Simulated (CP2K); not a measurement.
**HO2 (hydroperoxy): PM3**

Aim: the vertical ionisation energy of HO2 (hydroperoxy) at PM3, from 2 runs. 

The results are computed with CP2K 2026.2.

2 further runs of the same task are left out: 2 set aside as unsound or not needed.

## 1. Starting point

HO2: 3 atoms, total charge 0, spin state doublet. As SMILES, `[O]O`. The coordinates come from a GFN2-xTB relaxation.

Bond lengths: O1–O2 1.302 Å, O2–H3 0.983 Å. Angles: O1–O2–H3 108.4°.

## 2. Energy and gradient at PM3

Input file job.inp:

```
&GLOBAL
 PROJECT_NAME job
 RUN_TYPE ENERGY_FORCE
 PRINT_LEVEL MEDIUM
&END GLOBAL

&FORCE_EVAL
 METHOD QS
 &DFT
  CHARGE 0
  MULTIPLICITY 2
  UNRESTRICTED_KOHN_SHAM T
  # Quickstep
  &QS
   METHOD PM3
   EPS_DEFAULT 1.0E-10
   &SE
    &COULOMB
     CUTOFF [angstrom] 50
     RC_RANGE [angstrom] 0
    &END COULOMB
    &EXCHANGE
     CUTOFF [angstrom] 50
     RC_RANGE [angstrom] 0
    &END EXCHANGE
   &END SE
  &END QS
  &POISSON
   PERIODIC NONE
   POISSON_SOLVER ANALYTIC
  &END POISSON
  &SCF
   SCF_GUESS ATOMIC
   EPS_SCF 1.0E-06
   MAX_SCF 100
   &DIAGONALIZATION
    ALGORITHM STANDARD
   &END DIAGONALIZATION
   &MIXING
    METHOD DIRECT_P_MIXING
    ALPHA 0.4
   &END MIXING
  &END SCF
  &PRINT
   &MOMENTS
    PERIODIC F
    REFERENCE COM
    MAX_MOMENT 1
   &END MOMENTS
   &MO ON
    ENERGIES T
    OCCUPATION_NUMBERS T
    NDIGITS 6
    &EACH
     QS_SCF 0
    &END EACH
    ADD_LAST NUMERIC
   &END MO
   &HIRSHFELD OFF
   &END HIRSHFELD
  &END PRINT
 &END DFT
 # structure
 &SUBSYS
  # box in angstrom
  &CELL
   ABC [angstrom] 17 17.5 16.4
   PERIODIC NONE
  &END CELL
  &COORD
   O      8.013635     9.524230     8.058745
   O      8.140285     8.230160     7.984465
   H      8.986365     7.975770     8.415535
  &END COORD
 &END SUBSYS
 &PRINT
  &FORCES ON
  &END FORCES
 &END PRINT
&END FORCE_EVAL
```

On the command line:

```console
$ OMP_NUM_THREADS=1 cp2k.psmp -i job.inp > job.out 2>&1
```

The log of the run, shortened:

```text
CP2K| version string:                                       CP2K version 2026.2
[...]
 GLOBAL| Method name                                                        CP2K
[...]
 GLOBAL| Run type                                                   ENERGY_FORCE
[...]
                             - Atoms:                                          3
[...]
                             - Spherical basis functions:                      9
[...]
 Number of electrons:                                                          7
[...]
     1 P_Mix/Diag. 0.40E+00    0.0     0.47361465       -19.6235671954 -1.96E+01
[...]
    17 DIIS/Diag.  0.19E-06    0.0     0.00000027       -22.0213734771 -2.64E-12
  *** SCF run converged in    17 steps ***
  Core-core repulsion energy [eV]:                            447.98676381289812
  Core Hamiltonian energy [eV]:                              -975.79705561091043
  Two-electron integral energy [eV]:                         -142.84350987404474
  Electronic energy [eV]:                                   -1047.21881054793289
  Total energy [eV]:                                         -599.23204673503471
  Atomic reference energy [eV]:                               599.18253533960331
  Heat of formation [kcal/mol]:                                -1.14175999303154
[...]
 SE_DIPOLE| Moment [Debye]         -1.35069464       1.25331938      -0.59453656
 SE_DIPOLE| Derivative [a.u.]       0.00000000       0.00000000       0.00000000
 ENERGY| Total FORCE_EVAL ( QS ) energy [hartree]            -22.021373477140052
 FORCES| Atomic forces [hartree/bohr]
 FORCES|   Atom     x               y               z               |f|
 FORCES|      1  9.48568409E-03 -3.99349796E-02  7.34612321E-04   4.10526547E-02
 FORCES|      2  1.49057118E-02  2.40709011E-02  1.07498409E-02   3.02844449E-02
 FORCES|      3 -2.43913959E-02  1.58640785E-02 -1.14844532E-02   3.12810142E-02
 FORCES| Sum    -1.11022302E-16  4.99600361E-16 -5.55111512E-17
 FORCES| Total atomic force                                       5.14789239E-16
[...]
```

Run time: 1.2 s. Hardware: 1 thread of Intel Xeon Platinum 8259CL at 2.50GHz (Skylake/Cascade Lake), shared host; peak memory 0.19 GiB.

## 3. The singlet cation

Input file mol.inp:

```
&FORCE_EVAL
  METHOD QS
  &DFT
    CHARGE 1
    MULTIPLICITY 1
    &QS
      METHOD PM3
      EPS_DEFAULT 1.0E-10
      &SE
        &COULOMB
          CUTOFF [angstrom] 50
          RC_RANGE [angstrom] 0
        &END COULOMB
        &EXCHANGE
          CUTOFF [angstrom] 50
          RC_RANGE [angstrom] 0
        &END EXCHANGE
      &END SE
    &END QS
    &POISSON
      PERIODIC NONE
      POISSON_SOLVER ANALYTIC
    &END POISSON
    &SCF
      SCF_GUESS ATOMIC
      EPS_SCF 1.0E-06
      MAX_SCF 80
      ADDED_MOS 2
      &DIAGONALIZATION
        ALGORITHM STANDARD
      &END DIAGONALIZATION
      &MIXING
        METHOD DIRECT_P_MIXING
        ALPHA 0.4
      &END MIXING
    &END SCF
    &PRINT
      &MOMENTS
        PERIODIC F
        REFERENCE COM
        MAX_MOMENT 1
      &END MOMENTS
      &MO ON
        ENERGIES T
        OCCUPATION_NUMBERS T
        NDIGITS 6
        &EACH
          QS_SCF 0
        &END EACH
        ADD_LAST NUMERIC
      &END MO
      &HIRSHFELD OFF
      &END HIRSHFELD
    &END PRINT
  &END DFT
  &SUBSYS
    &CELL
      ABC [angstrom] 17 17.5 16.4
      PERIODIC NONE
    &END CELL
    &COORD
      O      8.013635     9.524230     8.058745
      O      8.140285     8.230160     7.984465
      H      8.986365     7.975770     8.415535
    &END COORD
  &END SUBSYS
  &PRINT
    &FORCES ON
    &END FORCES
  &END PRINT
&END FORCE_EVAL

&GLOBAL
  PROJECT_NAME mol
  RUN_TYPE ENERGY_FORCE
  PRINT_LEVEL MEDIUM
&END GLOBAL
```

On the command line:

```console
$ OMP_NUM_THREADS=1 cp2k.psmp -i mol.inp -o mol.out
```

The log of the run, shortened:

```text
CP2K| version string:                                       CP2K version 2026.2
[...]
 GLOBAL| Method name                                                        CP2K
[...]
 GLOBAL| Run type                                                   ENERGY_FORCE
[...]
                             - Atoms:                                          3
[...]
                             - Spherical basis functions:                      9
[...]
 Number of electrons:                                                         12
[...]
     1 P_Mix/Diag. 0.40E+00    0.0     0.94165824       -18.9358973039 -1.89E+01
[...]
    17 DIIS/Diag.  0.47E-06    0.0     0.00000037       -21.5869056031 -2.69E-12
  *** SCF run converged in    17 steps ***
  Core-core repulsion energy [eV]:                            447.98676381289812
  Core Hamiltonian energy [eV]:                              -913.72018629773561
  Two-electron integral energy [eV]:                         -243.35230431215973
  Electronic energy [eV]:                                   -1035.39633845381536
  Total energy [eV]:                                         -587.40957464091741
  Atomic reference energy [eV]:                               599.18253533960331
  Heat of formation [kcal/mol]:                               271.49094482528955
[...]
 SE_DIPOLE| Moment [Debye]         -1.69125457       1.17696460      -0.78780352
 SE_DIPOLE| Derivative [a.u.]       0.00000000       0.00000000       0.00000000
 ENERGY| Total FORCE_EVAL ( QS ) energy [hartree]            -21.586905603090290
 FORCES| Atomic forces [hartree/bohr]
 FORCES|   Atom     x               y               z               |f|
 FORCES|      1  1.58441859E-02 -1.52672935E-01 -8.27385157E-03   1.53715712E-01
 FORCES|      2 -4.76358989E-03  1.47961922E-01  1.37668655E-02   1.48677331E-01
 FORCES|      3 -1.10805960E-02  4.71101288E-03 -5.49301392E-03   1.32342908E-02
 FORCES| Sum    -5.55111512E-17  4.44089210E-16  0.00000000E+00
 FORCES| Total atomic force                                       4.47545209E-16
[...]
```

Wall time 1.1 s (1 thread of Intel Xeon Platinum 8259CL at 2.50GHz (Skylake/Cascade Lake), shared host); peak memory 0.19 GiB.

## 4. Summary of results

At PM3:

| quantity | value |
| --- | --- |
| doublet HO2: total energy | -22.02137 Eh |
| doublet HO2: dipole moment | 1.94 D |
| doublet HO2: HOMO energy (highest over α and β) | -11.73 eV |
| doublet HO2: heat of formation at this unrelaxed shape | -1.1 kcal/mol |
| doublet HO2: largest force on an atom | 2.111 eV/Å |
| singlet cation: total energy | -21.58691 Eh |
| singlet cation: HOMO energy | -21.94 eV |
| singlet cation: LUMO energy | -11.62 eV |
| singlet cation: HOMO–LUMO gap | 10.32 eV |
| singlet cation: heat of formation at this unrelaxed shape | 271.5 kcal/mol |
| singlet cation: largest force on an atom | 7.904 eV/Å |
| vertical ionisation energy (to the singlet cation) | 11.822 eV |

In words: The vertical ionisation energy comes to 11.82 eV (1141 kJ/mol). The largest force (doublet HO2) is 2.11 eV/Å: the shape isn't a stationary point for this species at this level. Only the singlet of the ionised species was computed; a triplet could lie lower.
